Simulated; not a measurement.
**CH4BCl: molecular dynamics**

Aim: follow the molecule's vibrations and see whether its bonds hold. The start is relaxed first. Runs: 250 steps of 0.5 fs under a Langevin thermostat at 1000 K; 250 steps of 0.5 fs under a Nosé-Hoover thermostat at 400 K. SMILES of the start: CBCl.

Method: RKS B3LYP-D4/def2-SVP.

## Step 1: The starting structure

Bond lengths: B1–Cl2 1.860 Å, B1–C3 1.600 Å, C3–H4 1.110 Å, C3–H5 1.110 Å, C3–H6 1.110 Å, B1–H7 1.190 Å. Angles: Cl2–B1–C3 120.0°, Cl2–B1–H7 120.0°, C3–B1–H7 120.0°, B1–C3–H4 109.5°, B1–C3–H5 109.5°, B1–C3–H6 109.5°, H4–C3–H5 109.4°, H4–C3–H6 109.4°, H5–C3–H6 109.4°.

As a file:

```xyz
7

B     0.0000    0.0000    0.0000
Cl    0.0000    0.0000    1.8600
C     1.3856    0.0000   -0.8000
H     1.7152   -1.0462   -0.9702
H     1.2491    0.5080   -1.7774
H     2.1552    0.5381   -0.2082
H    -1.0305    0.0000   -0.5950
```

## Step 2: Preparing the start

Contents of input.yaml:

```yaml
crystal:
  periodic: [false, false, false]
  atoms:
    - { symbol: B, position_ang: [0.0, 0.0, 0.0] }
    - { symbol: Cl, position_ang: [0.0, 0.0, 1.86] }
    - { symbol: C, position_ang: [1.3856, 0.0, -0.8] }
    - { symbol: H, position_ang: [1.7152, -1.0462, -0.9702] }
    - { symbol: H, position_ang: [1.2491, 0.508, -1.7774] }
    - { symbol: H, position_ang: [2.1552, 0.5381, -0.2082] }
    - { symbol: H, position_ang: [-1.0305, 0.0, -0.595] }
basis:
  gaussian: { orbitals: def2-SVP }
hamiltonian:
  xc: b3lyp
  dispersion: d4
relax:
  f_tol: 0.02
  max_steps: 40
```

On the command line:

```
$ dft run input.yaml --threads 1 --pin off --max-ram 2048MiB --backend cpu --events-out ev --progress --plain --runs-dir out
```

Output, shortened:

```text
Warning: RAYON_NUM_THREADS=1 ignored (pool sized by the plan → 1); use --threads N
[...]
Functional definition: B3LYP
[...]
719 factors; integrals over basis functions are off by at most 3.5e-4 eV
[...]
mean field -14297.46756736 eV, -525.4222419288 hartree, gradient 1.0e-5 eV, S^2 0.000000; 0 other end points of the search recorded, 0 dependent functions left out
[...]
reference -14297.46777246 eV, -525.4222494661 hartree; 16, 16 occupied and 50, 50 virtual orbitals, 719 factors
relax step   1: F+E_penalty+E_count = -14297.62583477 eV  Δ(F+E_penalty+E_count) = +0.000e0 eV  max|allowed force component| = 1.824e0 eV/Å  Δτ_max = 0.0000 Å  (24 SCF iters, accepted)
[...]
relax step   4: F+E_penalty+E_count = -14297.77974472 eV  Δ(F+E_penalty+E_count) = +1.361e-3 eV  max|allowed force component| = 3.461e-1 eV/Å  Δτ_max = 0.0471 Å  (25 SCF iters, rejected (line search))
[...]
relax step   7: F+E_penalty+E_count = -14297.79154612 eV  Δ(F+E_penalty+E_count) = -2.381e-3 eV  max|allowed force component| = 1.545e-2 eV/Å  Δτ_max = 0.0568 Å  (25 SCF iters, accepted)
[...]
relax step  10: F+E_penalty+E_count = -14297.79265649 eV  Δ(F+E_penalty+E_count) = -5.198e-4 eV  max|allowed force component| = 9.928e-3 eV/Å  Δτ_max = 0.0228 Å  (24 SCF iters, accepted)
[...]
relax step  13: F+E_penalty+E_count = -14297.79290325 eV  Δ(F+E_penalty+E_count) = -1.249e-4 eV  max|allowed force component| = 1.281e-2 eV/Å  Δτ_max = 0.0151 Å  (25 SCF iters, accepted)
[...]
relax step  14: F+E_penalty+E_count = -14297.79295044 eV  Δ(F+E_penalty+E_count) = -4.719e-5 eV  max|allowed force component| = 1.005e-2 eV/Å  Δτ_max = 0.0210 Å  (24 SCF iters, accepted)
719 factors; integrals over basis functions are off by at most 3.4e-4 eV
mean field -14297.63260483 eV, -525.4283069441 hartree, gradient 1.1e-5 eV, S^2 0.000000; 1 other end points of the search recorded, 0 dependent functions left out
[...]
reference -14297.63280847 eV, -525.4283144276 hartree; 16, 16 occupied and 50, 50 virtual orbitals, 719 factors
Total energy: -14297.79315408 eV, -525.4342070201 hartree
Atom 0 at     0.036272    -0.038368     0.018677 Å, force    -0.003919    -0.003067     0.005835 eV/Å
Atom 1 at    -0.064112     0.316218     1.742851 Å, force     0.002107    -0.000536    -0.010051 eV/Å
Atom 2 at     1.385551     0.013914    -0.756035 Å, force     0.000667    -0.000020    -0.007546 eV/Å
Atom 3 at     1.574613    -0.976446    -1.212289 Å, force    -0.002040     0.008250     0.002852 eV/Å
Atom 4 at     1.287621     0.707649    -1.612230 Å, force     0.001181    -0.007191     0.009272 eV/Å
Atom 5 at     2.258326     0.303575    -0.153782 Å, force    -0.002063     0.000198    -0.001631 eV/Å
Atom 6 at    -1.003671    -0.326644    -0.517991 Å, force     0.004066     0.002366     0.001269 eV/Å
Dipole moment:     0.132926    -0.025360    -0.212159 e Å
```

Wall time 21 s (1 thread of Arm Neoverse V2, shared host); peak memory 0.13 GiB.

Relaxation path:

```
step  energy from step 1 (eV)  largest force component (eV/Å)
   1                   0.0000                          1.8236
   2                  -0.1304                          0.8431
   3                  -0.1553                          0.2470
  4x                  -0.1539                          0.3461
   5                  -0.1603                          0.0592
   6                  -0.1633                          0.0684
   7                  -0.1657                          0.0154
   8                  -0.1660                          0.0939
   9                  -0.1663                          0.0786
  10                  -0.1668                          0.0099
  11                  -0.1669                          0.0326
 12x                  -0.1648                          0.1498
  13                  -0.1671                          0.0128
  14                  -0.1671                          0.0101
```

Step 1 is the start. 2 steps were tried and not accepted (marked x).

After: Bond lengths: B1–Cl2 1.763 Å, B1–C3 1.557 Å, C3–H4 1.107 Å, C3–H5 1.106 Å, C3–H6 1.099 Å, B1–H7 1.205 Å. Angles: Cl2–B1–C3 122.0°, Cl2–B1–H7 115.7°, C3–B1–H7 122.3°, B1–C3–H4 108.9°, B1–C3–H5 109.2°, B1–C3–H6 115.1°, H4–C3–H5 104.9°, H4–C3–H6 109.0°, H5–C3–H6 109.2°.

## Step 3: Run 1

250 steps of 0.5 fs under a Langevin thermostat at 1000 K, from the relaxed start.

Contents of input.yaml:

```yaml
crystal:
  periodic: [false, false, false]
  atoms:
    - { symbol: B, position_ang: [0.036272, -0.038368, 0.018677] }
    - { symbol: Cl, position_ang: [-0.064112, 0.316218, 1.742851] }
    - { symbol: C, position_ang: [1.385551, 0.013914, -0.756035] }
    - { symbol: H, position_ang: [1.574613, -0.976446, -1.212289] }
    - { symbol: H, position_ang: [1.287621, 0.707649, -1.61223] }
    - { symbol: H, position_ang: [2.258326, 0.303575, -0.153782] }
    - { symbol: H, position_ang: [-1.003671, -0.326644, -0.517991] }
basis:
  gaussian: { orbitals: def2-SVP }
hamiltonian:
  xc: b3lyp
  dispersion: d4
md:
  timestep: 0.5
  n_steps: 250
  ensemble: nvt_langevin
  temperature: 1000.0
  initial_velocities: maxwell_boltzmann
  seed: 367224
  friction: 0.001
```

On the command line:

```
$ dft run input.yaml --threads 1 --pin off --max-ram 2048MiB --backend cpu --events-out ev --progress --plain --runs-dir out
```

Output, shortened:

```text
Warning: RAYON_NUM_THREADS=1 ignored (pool sized by the plan → 1); use --threads N
[...]
[... 1 set-up line as earlier in the session ...]
[...]
719 factors; integrals over basis functions are off by at most 3.4e-4 eV
[...]
mean field -14297.63261692 eV, -525.4283073885 hartree, gradient 8.4e-6 eV, S^2 0.000000; 0 other end points of the search recorded, 0 dependent functions left out
[...]
reference -14297.63282001 eV, -525.4283148516 hartree; 16, 16 occupied and 50, 50 virtual orbitals, 719 factors
md step     0: t =     0.00 fs  T =   857.1 K  F+E_penalty+E_count = -14297.79296253 eV  E_kin = 0.775560 eV  (23 SCF iters)
[...]
md step    18: t =     9.00 fs  T =   415.0 K  F+E_penalty+E_count = -14297.34577787 eV  E_kin = 0.375479 eV  (25 SCF iters, 3 dispersion substeps)
[...]
md step    36: t =    18.00 fs  T =   625.4 K  F+E_penalty+E_count = -14297.50668945 eV  E_kin = 0.565871 eV  (25 SCF iters, 3 dispersion substeps)
[...]
md step    54: t =    27.00 fs  T =   763.2 K  F+E_penalty+E_count = -14297.61062604 eV  E_kin = 0.690516 eV  (25 SCF iters, 3 dispersion substeps)
[...]
md step    72: t =    36.00 fs  T =   549.8 K  F+E_penalty+E_count = -14297.41441860 eV  E_kin = 0.497476 eV  (24 SCF iters, 3 dispersion substeps)
md step    73: t =    36.50 fs  T =   521.2 K  F+E_penalty+E_count = -14297.39073522 eV  E_kin = 0.471588 eV  (23 SCF iters, 3 dispersion substeps)
```

## Step 4: More of the same log: dynamics from the start

Output, continued, shortened:

```text
md step    74: t =    37.00 fs  T =   537.6 K  F+E_penalty+E_count = -14297.38766117 eV  E_kin = 0.486386 eV  (23 SCF iters, 3 dispersion substeps)
[...]
md step    98: t =    49.00 fs  T =   566.0 K  F+E_penalty+E_count = -14297.47417199 eV  E_kin = 0.512096 eV  (25 SCF iters, 3 dispersion substeps)
[...]
md step   122: t =    61.00 fs  T =   711.1 K  F+E_penalty+E_count = -14297.64832176 eV  E_kin = 0.643415 eV  (25 SCF iters, 3 dispersion substeps)
[...]
md step   146: t =    73.00 fs  T =   599.9 K  F+E_penalty+E_count = -14297.57595111 eV  E_kin = 0.542804 eV  (25 SCF iters, 3 dispersion substeps)
[...]
md step   170: t =    85.00 fs  T =   541.3 K  F+E_penalty+E_count = -14297.48877337 eV  E_kin = 0.489745 eV  (25 SCF iters, 3 dispersion substeps)
md step   171: t =    85.50 fs  T =   509.2 K  F+E_penalty+E_count = -14297.45988621 eV  E_kin = 0.460756 eV  (25 SCF iters, 3 dispersion substeps)
```

## Step 5: The output, continued: dynamics from the start

The log, continued, shortened:

```text
md step   172: t =    86.00 fs  T =   499.5 K  F+E_penalty+E_count = -14297.45085592 eV  E_kin = 0.451924 eV  (25 SCF iters, 3 dispersion substeps)
[...]
md step   191: t =    95.50 fs  T =   481.1 K  F+E_penalty+E_count = -14297.52130607 eV  E_kin = 0.435330 eV  (25 SCF iters, 3 dispersion substeps)
[...]
md step   210: t =   105.00 fs  T =   585.1 K  F+E_penalty+E_count = -14297.60314910 eV  E_kin = 0.529397 eV  (25 SCF iters, 3 dispersion substeps)
[...]
md step   229: t =   114.50 fs  T =   551.3 K  F+E_penalty+E_count = -14297.56024190 eV  E_kin = 0.498838 eV  (25 SCF iters, 3 dispersion substeps)
[...]
md step   248: t =   124.00 fs  T =   411.2 K  F+E_penalty+E_count = -14297.43492640 eV  E_kin = 0.372073 eV  (24 SCF iters, 3 dispersion substeps)
md step   249: t =   124.50 fs  T =   396.2 K  F+E_penalty+E_count = -14297.42111667 eV  E_kin = 0.358518 eV  (24 SCF iters, 3 dispersion substeps)
[...]
md step   250: t =   125.00 fs  T =   415.3 K  F+E_penalty+E_count = -14297.42518521 eV  E_kin = 0.375817 eV  (25 SCF iters, 3 dispersion substeps)
Total energy: -14297.42538675 eV, -525.4206918200 hartree
Atom 0 at     0.728702    -0.622179     0.693171 Å, force    -0.643049     0.751185    -2.064855 eV/Å
Atom 1 at     0.272781     0.818936     1.558896 Å, force    -0.119987     0.170141     0.344020 eV/Å
Atom 2 at     0.562181    -0.721070    -0.867763 Å, force     0.794934     1.259988    -1.342159 eV/Å
Atom 3 at     0.849465    -1.734345    -1.316835 Å, force    -0.515940     1.301990     0.403965 eV/Å
Atom 4 at    -0.315766    -0.217141    -1.370602 Å, force     0.086958    -0.955144     0.638089 eV/Å
Atom 5 at     1.305192     0.092666    -1.273179 Å, force    -0.352990    -1.401988     0.679620 eV/Å
Atom 6 at     1.272558    -1.499977     1.177501 Å, force     0.750074    -1.126172     1.341320 eV/Å
Dipole moment:     0.028848    -0.057445    -0.193343 e Å
```

Run time: 5.6 min. Hardware: 1 thread of Arm Neoverse V2, shared host; peak memory 0.11 GiB.

## Step 6: What the atoms did

One step in 10; energies are changes from step 0:

```
time (fs)  T (K)  potential energy change (meV/atom)
      0.0    857                                 0.0
      5.0    562                                38.3
     10.0    504                                53.3
     15.0    595                                45.3
     20.0    604                                48.6
     25.0    571                                49.2
     30.0    780                                28.3
     35.0    668                                41.2
     40.0    673                                39.5
     45.0    659                                38.3
     50.0    548                                43.9
     55.0    644                                31.3
     60.0    686                                25.2
     65.0    477                                46.3
     70.0    327                                68.0
     75.0    510                                45.2
     80.0    489                                52.1
     85.0    541                                43.5
     90.0    615                                27.3
     95.0    507                                33.4
    100.0    487                                39.4
    105.0    585                                27.1
    110.0    516                                35.6
    115.0    612                                25.5
    120.0    630                                25.3
    125.0    415                                52.5
```

time (fs), T (K) and a bar:
```
      0.0        857 ##############################
      5.5        572 ############
     11.0        585 #############
     16.5        654 #################
     21.5        658 #################
     27.0        763 ########################
     32.5        778 #########################
     38.0        585 #############
     43.5        625 ###############
     49.0        566 ###########
     54.5        630 ###############
     60.0        686 ###################
     65.0        477 ######
     70.5        388 
     76.0        579 ############
     81.5        460 #####
     87.0        555 ###########
     92.5        479 ######
     98.0        449 ####
    103.5        542 ##########
    108.5        461 #####
    114.0        498 #######
    119.5        612 ##############
    125.0        415 ##
```

## Step 7: Positions and forces

Extended XYZ, with forces in eV/Å:

```xyz
7
time_fs=15.5 T=621 dE=0.2952
B    -0.009   -0.192    0.050    0.217   -0.895    0.780
Cl   -0.008    0.396    1.774   -0.068   -0.092   -1.095
C     1.286    0.002   -0.849    1.005   -0.804   -0.311
H     1.539   -0.986   -1.399   -0.612    1.201    0.610
H     1.288    0.792   -1.660   -0.227   -0.510    0.757
H     2.190    0.174   -0.182   -0.843    0.174   -0.600
H    -0.934   -1.001   -0.171    0.528    0.926   -0.141
7
time_fs=31.0 T=752 dE=0.2198
B     0.083   -0.390    0.221   -1.178   -0.057   -1.143
Cl    0.057    0.480    1.752    0.064   -0.208    0.052
C     1.170   -0.062   -0.882   -1.313   -0.185    2.249
H     1.295   -0.873   -1.541    0.275   -1.167   -1.363
H     0.790    0.816   -1.374   -0.355    0.750   -0.749
H     2.075    0.212   -0.399    1.413    0.373    0.378
H    -0.940   -1.083   -0.078    1.093    0.495    0.576
7
time_fs=47.0 T=558 dE=0.3287
B     0.137   -0.520    0.303   -0.307   -0.010    1.342
Cl    0.134    0.570    1.719    0.019   -0.169   -0.016
C     1.071   -0.180   -0.839    0.099    1.495   -3.064
H     0.991   -0.814   -1.797    0.524    0.381    1.454
H     0.482    0.757   -1.221    0.588   -0.908    0.501
H     2.104    0.286   -0.694   -1.098   -0.876    0.105
H    -0.695   -1.396    0.382    0.174    0.087   -0.321
7
time_fs=62.5 T=571 dE=0.2636
B     0.215   -0.611    0.445    0.846    1.614   -1.709
Cl    0.203    0.638    1.691   -0.172   -0.249    0.141
C     0.938   -0.214   -0.935   -0.759   -0.728    1.818
H     1.117   -0.995   -1.640   -0.345   -1.019   -0.798
H     0.499    0.643   -1.417   -0.169    0.791   -0.286
H     1.919    0.011   -0.569    1.237    0.856    0.180
H    -0.255   -1.646    0.604   -0.638   -1.264    0.655
7
time_fs=78.0 T=673 dE=0.1762
B     0.307   -0.624    0.465    0.577    0.582    1.150
Cl    0.239    0.686    1.667   -0.221    0.177   -0.071
C     0.859   -0.315   -0.941   -0.269   -0.037   -0.616
H     0.907   -1.274   -1.520    0.037    0.922   -0.162
H     0.319    0.537   -1.448    0.088   -0.904    0.120
H     1.868    0.129   -0.812    0.030   -0.381    0.028
H     0.115   -1.672    1.010   -0.243   -0.359   -0.451
7
time_fs=94.0 T=546 dE=0.2054
B     0.499   -0.622    0.587   -0.611   -1.792   -1.054
Cl    0.244    0.738    1.639    0.152    0.188    0.253
C     0.779   -0.471   -0.963    0.236    1.377   -0.501
H     0.717   -1.381   -1.573    0.267   -0.291    0.299
H     0.008    0.200   -1.432    0.229   -0.148    0.469
H     1.738    0.080   -1.220   -0.620   -0.545    0.343
H     0.262   -1.803    0.972    0.347    1.212    0.191
7
time_fs=109.5 T=517 dE=0.2531
B     0.612   -0.677    0.587   -0.193    0.705    1.051
Cl    0.250    0.792    1.611    0.210   -0.555   -0.739
C     0.691   -0.560   -0.984   -0.380   -2.034    1.653
H     0.730   -1.578   -1.405    0.028   -0.031   -0.082
H    -0.264   -0.142   -1.268   -0.265    0.865   -0.671
H     1.596   -0.072   -1.284    0.492    1.027   -0.513
H     0.699   -1.632    1.345    0.108    0.023   -0.698
7
time_fs=125.0 T=415 dE=0.3678
B     0.729   -0.622    0.693   -0.643    0.751   -2.065
Cl    0.273    0.819    1.559   -0.120    0.170    0.344
C     0.562   -0.721   -0.868    0.795    1.260   -1.342
H     0.850   -1.734   -1.317   -0.516    1.302    0.404
H    -0.316   -0.217   -1.371    0.087   -0.955    0.638
H     1.305    0.093   -1.273   -0.353   -1.402    0.680
H     1.273   -1.500    1.177    0.750   -1.126    1.341
```

On run 1: Against a set 1000 K the second half averages 517 K with a spread of 90 K; 40 meV/atom has gone into potential energy, and a thermostat that acts over some 1000 fs has not made it up in 125 fs. The bonding pattern survives the run.

## Step 8: Run 2

250 steps of 0.5 fs under a Nosé-Hoover thermostat at 400 K, starting from the last frame of an earlier run, with new velocities.

Contents of input.yaml:

```yaml
crystal:
  periodic: [false, false, false]
  atoms:
    - { symbol: B, position_ang: [0.728702, -0.622179, 0.693171] }
    - { symbol: Cl, position_ang: [0.272781, 0.818936, 1.558896] }
    - { symbol: C, position_ang: [0.562181, -0.72107, -0.867763] }
    - { symbol: H, position_ang: [0.849465, -1.734345, -1.316835] }
    - { symbol: H, position_ang: [-0.315766, -0.217141, -1.370602] }
    - { symbol: H, position_ang: [1.305192, 0.092666, -1.273179] }
    - { symbol: H, position_ang: [1.272558, -1.499977, 1.177501] }
basis:
  gaussian: { orbitals: def2-SVP }
hamiltonian:
  xc: b3lyp
  dispersion: d4
md:
  timestep: 0.5
  n_steps: 250
  ensemble: nvt_nose_hoover
  temperature: 400.0
  initial_velocities: maxwell_boltzmann
  seed: 325639
  nose_hoover: { tau: 20.0, chain_length: 1 }
```

On the command line:

```
$ dft run input.yaml --threads 1 --pin off --max-ram 2048MiB --backend cpu --events-out ev --progress --plain --runs-dir out
```

Output, shortened:

```text
Warning: RAYON_NUM_THREADS=1 ignored (pool sized by the plan → 1); use --threads N
[...]
[... 1 set-up line as earlier in the session ...]
[...]
719 factors; integrals over basis functions are off by at most 3.6e-4 eV
[...]
mean field -14297.26367490 eV, -525.4147490191 hartree, gradient 9.5e-6 eV, S^2 0.000000; 0 other end points of the search recorded, 0 dependent functions left out
[...]
reference -14297.26387632 eV, -525.4147564214 hartree; 16, 16 occupied and 50, 50 virtual orbitals, 719 factors
md step     0: t =     0.00 fs  T =   400.0 K  F+E_penalty+E_count = -14297.42520038 eV  E_kin = 0.258520 eV  conserved = -14297.16668038 eV  (24 SCF iters)
[...]
md step    18: t =     9.00 fs  T =   819.4 K  F+E_penalty+E_count = -14297.69520516 eV  E_kin = 0.529589 eV  conserved = -14297.16915041 eV  (25 SCF iters, 3 dispersion substeps)
[...]
md step    36: t =    18.00 fs  T =   262.0 K  F+E_penalty+E_count = -14297.36447641 eV  E_kin = 0.169307 eV  conserved = -14297.16629385 eV  (26 SCF iters, 3 dispersion substeps)
[...]
md step    54: t =    27.00 fs  T =   478.1 K  F+E_penalty+E_count = -14297.55694994 eV  E_kin = 0.308989 eV  conserved = -14297.16836288 eV  (25 SCF iters, 3 dispersion substeps)
[...]
md step    70: t =    35.00 fs  T =   430.9 K  F+E_penalty+E_count = -14297.56493357 eV  E_kin = 0.278484 eV  conserved = -14297.16793551 eV  (25 SCF iters, 3 dispersion substeps)
md step    71: t =    35.50 fs  T =   439.9 K  F+E_penalty+E_count = -14297.57345630 eV  E_kin = 0.284308 eV  conserved = -14297.16786391 eV  (25 SCF iters, 3 dispersion substeps)
```

## Step 9: The output, continued: dynamics from the last frame of an earlier run

Output, continued, shortened:

```text
md step    72: t =    36.00 fs  T =   448.6 K  F+E_penalty+E_count = -14297.58178879 eV  E_kin = 0.289906 eV  conserved = -14297.16773712 eV  (25 SCF iters, 3 dispersion substeps)
[...]
md step    94: t =    47.00 fs  T =   353.0 K  F+E_penalty+E_count = -14297.58432354 eV  E_kin = 0.228128 eV  conserved = -14297.16865776 eV  (25 SCF iters, 3 dispersion substeps)
[...]
md step   116: t =    58.00 fs  T =   320.5 K  F+E_penalty+E_count = -14297.59857349 eV  E_kin = 0.207110 eV  conserved = -14297.16822418 eV  (24 SCF iters, 3 dispersion substeps)
[...]
md step   138: t =    69.00 fs  T =   334.1 K  F+E_penalty+E_count = -14297.61476528 eV  E_kin = 0.215907 eV  conserved = -14297.16791010 eV  (26 SCF iters, 3 dispersion substeps)
[...]
md step   160: t =    80.00 fs  T =   380.7 K  F+E_penalty+E_count = -14297.63000399 eV  E_kin = 0.246022 eV  conserved = -14297.16826299 eV  (24 SCF iters, 3 dispersion substeps)
md step   161: t =    80.50 fs  T =   388.2 K  F+E_penalty+E_count = -14297.63320947 eV  E_kin = 0.250924 eV  conserved = -14297.16830483 eV  (25 SCF iters, 3 dispersion substeps)
md step   162: t =    81.00 fs  T =   392.2 K  F+E_penalty+E_count = -14297.63410067 eV  E_kin = 0.253504 eV  conserved = -14297.16838961 eV  (25 SCF iters, 3 dispersion substeps)
```

(Part 1 of 2 ends here.)
